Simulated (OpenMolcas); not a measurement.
# doublet CF3 at 3 levels

Aim: a comparison of 3 runs (UHF/STO-3G, UM06-2X/STO-3G, ROMP2/STO-3G) of doublet CF3. 

The calculation is run with OpenMolcas 26.06.

## (1) The system as given

CF3 has 4 atoms, charge 0, and is taken as a doublet. As SMILES of the parent species, `F[C-](F)F`. The shape is that of a PBE0-D4/def2-TZVPD optimisation. That shape belongs to the parent species and isn't relaxed for this state.

Bond lengths: F1–C2 1.420 Å, C2–F3 1.420 Å, C2–F4 1.420 Å. Angles: F1–C2–F3 100.0°, F1–C2–F4 100.0°, F3–C2–F4 100.0°.

## (2) A single-point energy at UHF/STO-3G (run 1)

Input file job.input:

```
>>> EXPORT MOLCAS_PRINT=2

&GATEWAY
  BasLib=$CurrDir
  BasisSet
  F.STO-3G....
  F1 -1.222100 0.038800 0.331900 angstrom
  F3 0.670200 -1.034400 0.293700 angstrom
  F4 0.618700 1.096100 -0.144200 angstrom
  End of Basis
  BasisSet
  C.STO-3G....
  C2 -0.066700 -0.100500 -0.481500 angstrom
  End of Basis

&SEWARD

&SCF
  UHF
  Spin=2
  Thresholds=1e-10 1e-07 1e-07 1e-05
  PrOrbitals=1 1
```

The basis set STO-3G is read from a file made from the Basis Set Exchange's data (not shown).

On the command line:

```bash
$ export MOLCAS_MEM=1860
$ pymolcas job.input > job.log
```

What it wrote:

```text
--- Start Module: gateway ---
[...]
--- Stop Module: gateway /rc=_RC_ALL_IS_WELL_ ---
--- Start Module: seward ---
[...]
      Basis functions           20
--- Stop Module: seward /rc=_RC_ALL_IS_WELL_ ---
--- Start Module: scf ---
[...]
       Convergence after  15 Iterations
[...]
::    Total SCF energy                               -331.4427421000
[...]
      Total spin, S                                     0.5048800196
[...]
      Total electronic charge=   33.000000
      Total            charge=   -0.000000
[...]
      Dipole Moment (debye):
      Origin of the operator (angstrom)=    0.0068    0.0102    0.0488
                   X= -1.4186E-01               Y= -2.1355E-01               Z= -1.0246E+00           Total=  1.0562E+00
      Quadrupole Moment (debye*angstrom):
[...]
--- Stop Module: scf /rc=_RC_ALL_IS_WELL_ ---
[...]
```

Wall time 1.8 s (1 thread of Arm Neoverse V1, shared host); peak memory 0.37 GiB.

## (3) The energy at UM06-2X/STO-3G (run 2)

Input file job.input:

```
&GATEWAY
 BasLib
 $CurrDir
 BasisSet
 F.STO-3G....
 F1 -1.222100 0.038800 0.331900 angstrom
 F3 0.670200 -1.034400 0.293700 angstrom
 F4 0.618700 1.096100 -0.144200 angstrom
 End of Basis
 BasisSet
 C.STO-3G....
 C2 -0.066700 -0.100500 -0.481500 angstrom
 End of Basis

&SEWARD
 GridInput
 Grid=UltraFine
 End of Grid

&SCF
 UHF
 Spin
 2
 KSDFT
 M062X
 Thresholds
 1e-10 1e-07 1e-07 1e-05
 PrOrbitals
 1 1
```

The basis set STO-3G is read from a file made from the Basis Set Exchange's data (not shown).

On the command line:

```bash
$ export MOLCAS_MEM=1860
$ pymolcas job.input > job.log
```

What it wrote:

```text
--- Start Module: gateway ---
[...]
--- Stop Module: gateway /rc=_RC_ALL_IS_WELL_ ---
--- Start Module: seward ---
[...]
      Basis functions           20
--- Stop Module: seward /rc=_RC_ALL_IS_WELL_ ---
--- Start Module: scf ---
[...]
       Convergence after  12 Iterations
[...]
::    Total KS-DFT energy                            -332.7454740478
[...]
      Total spin, S                                     0.5021665296
[...]
      Total electronic charge=   33.000000
      Total            charge=   -0.000000
[...]
      Dipole Moment (debye):
      Origin of the operator (angstrom)=    0.0068    0.0102    0.0488
                   X= -4.8350E-02               Y= -7.2519E-02               Z= -3.5015E-01           Total=  3.6083E-01
      Quadrupole Moment (debye*angstrom):
[...]
--- Stop Module: scf /rc=_RC_ALL_IS_WELL_ ---
[...]
```

Wall time 6.9 s (1 thread of Arm Neoverse V1, shared host); peak memory 0.37 GiB.

## (4) The energy at ROMP2/STO-3G (run 3)

job.input, as its differences from that of step 3:

```diff
@@ -15,5 +15,2 @@
 &SEWARD
- GridInput
- Grid=UltraFine
- End of Grid
 
@@ -23,4 +20,2 @@
  2
- KSDFT
- M062X
  Thresholds
@@ -29 +24,23 @@
  1 1
+
+&RASSCF
+ FileOrb
+ $Project.UnaOrb
+ Spin
+ 2
+ Nactel
+ 1 0 0
+ Inactive
+ 16
+ Ras2
+ 1
+ OutOrbitals
+ Canonical
+ OrbListing
+ Nothing
+
+&CASPT2
+ IPEA
+ 0.0
+ Frozen
+ 4
```

The basis set STO-3G is read from a file made from the Basis Set Exchange's data (not shown).

On the command line:

```bash
$ export MOLCAS_MEM=1860
$ pymolcas job.input > job.log
```

What it wrote:

```text
--- Start Module: gateway ---
[...]
--- Stop Module: gateway /rc=_RC_ALL_IS_WELL_ ---
[...]
      Basis functions           20
[...]
       Convergence after  15 Iterations
[...]
::    Total SCF energy                               -331.4427421000
[...]
      Total spin, S                                     0.5048800196
[...]
--- Start Module: rasscf ---
[...]
      Number of active orbitals                  1
[...]
      Spin quantum number                      0.5
[...]
      Active orbitals                            1
[...]
      Number of CSFs                             1
[...]
      Number of root(s) required                 1
[...]
      Convergence after  9 iterations
[...]
      printout of CI-coefficients larger than  0.05 for root  1
      energy=    -331.440680
      conf/sym  1     Coeff  Weight
             1  u   1.00000 1.00000
      Natural orbitals and occupation numbers for root  1
      sym 1:   1.000000
      ************************************************************************************************************************
      *                                                    Final results                                                     *
[...]
::    RASSCF root number  1 Total energy:   -331.44068031
[...]
      Total electronic charge=   33.000000
      Total            charge=   -0.000000
[...]
      Dipole Moment (debye):
      Origin of the operator (angstrom)=    0.0068    0.0102    0.0488
                   X= -1.4904E-01               Y= -2.2435E-01               Z= -1.0764E+00           Total=  1.1096E+00
      Quadrupole Moment (debye*angstrom):
[...]
--- Stop Module: rasscf /rc=_RC_ALL_IS_WELL_ ---
--- Start Module: caspt2 ---
[...]
 ###    WARNING: User changed nr of frozen orbitals.                         ###
 ###############################################################################
[...]
      E2 (Variational):          -0.1085001424
      Total energy:            -331.5491804532
[...]
      Reference weight:           0.94920
[...]
::    CASPT2 Root  1     Total energy:   -331.54918045
[...]
--- Stop Module: caspt2 /rc=_RC_ALL_IS_WELL_ ---
[...]
```

It took 2.5 s on 1 thread of Arm Neoverse V1, shared host; peak memory 0.37 GiB.

## (5) Overview of the runs

```csv
run,level,integration grid,frozen core orbitals,energy (Eh),dipole moment (D),HOMO energy (eV),LUMO energy (eV),wall time
1,UHF/STO-3G,–,–,-331.442742,1.06,-10.69,4.31,1.8 s
2,UM06-2X/STO-3G,UltraFine,–,-332.745474,0.36,-6.62,0.35,6.9 s
3,ROMP2/STO-3G,–,4,-331.549180,–,–,–,2.5 s
```

## (6) What came out

| quantity | value |
| --- | --- |
| run 3: total energy | -331.54918 Eh |

What this shows: In runs 1, 2, 3 the basis is minimal, so dipoles, gaps and forces are rough. All runs together took 11 s, the longest 6.9 s.
